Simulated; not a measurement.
Program: an electronic-structure code.

The input (input.yaml):

```yaml
crystal:
  periodic: [false, false, false]
  atoms:
    - { symbol: O, position_ang: [-1.732854, -1.507092, 0.241451] }
    - { symbol: Al, position_ang: [-0.141785, -1.263193, 0.771321] }
    - { symbol: Si, position_ang: [0.196811, 0.869782, -0.516773] }
    - { symbol: H, position_ang: [0.853689, -2.01275, 1.758786] }
    - { symbol: H, position_ang: [-0.547075, 0.849319, -1.814264] }
    - { symbol: H, position_ang: [-0.296242, 2.00101, 0.340459] }
    - { symbol: H, position_ang: [1.667455, 1.062924, -0.780991] }
magnetization:
  spin_polarized: true
  initial_magnetization: 1
basis:
  gaussian: { orbitals: def2-SVP }
hamiltonian:
  xc: blyp
  dispersion: d4
neb:
  order_check: false
  images: 9
  f_tol: 0.03
  max_iterations: 8
  initial_path: linear
  final_atoms:
    - { symbol: H, position_ang: [1.35808864, 1.5427299, -0.00709332] }
    - { symbol: H, position_ang: [-1.04406892, 1.73243713, -0.47892867] }
    - { symbol: H, position_ang: [0.42260158, 0.50769034, -2.01809127] }
    - { symbol: H, position_ang: [0.49610315, -2.71251062, 0.48305176] }
    - { symbol: Si, position_ang: [0.15450777, 0.84268053, -0.57399647] }
    - { symbol: Al, position_ang: [-0.16440019, -1.2865243, 0.72349963] }
    - { symbol: O, position_ang: [-1.22283302, -0.62650298, 1.87154733] }
```

Run as:

```bash
$ dft run input.yaml --threads 1 --pin off --max-ram 2048MiB --backend cpu --events-out ev --progress --plain --runs-dir out
```

Question: What does the program answer?

Answer: The input was rejected before any iteration.

```
Error: 6 input errors — fix all and re-run
  1. invalid value for `neb.final_atoms`: atom 0 is H but atom 0 of crystal.atoms is O — the final endpoint must list the same atoms in the same order
  2. invalid value for `neb.final_atoms`: atom 1 is H but atom 1 of crystal.atoms is Al — the final endpoint must list the same atoms in the same order
  3. invalid value for `neb.final_atoms`: atom 2 is H but atom 2 of crystal.atoms is Si — the final endpoint must list the same atoms in the same order
  4. invalid value for `neb.final_atoms`: atom 4 is Si but atom 4 of crystal.atoms is H — the final endpoint must list the same atoms in the same order
  5. invalid value for `neb.final_atoms`: atom 5 is Al but atom 5 of crystal.atoms is H — the final endpoint must list the same atoms in the same order
  6. invalid value for `neb.final_atoms`: atom 6 is O but atom 6 of crystal.atoms is H — the final endpoint must list the same atoms in the same order
```

Run time: the BLYP-D4/def2-SVP path search behind this (7 atoms in its input) lasted 0.04 s of wall time on one thread of Arm Neoverse N1. The host was shared, so the time is rough. The program was a development build.
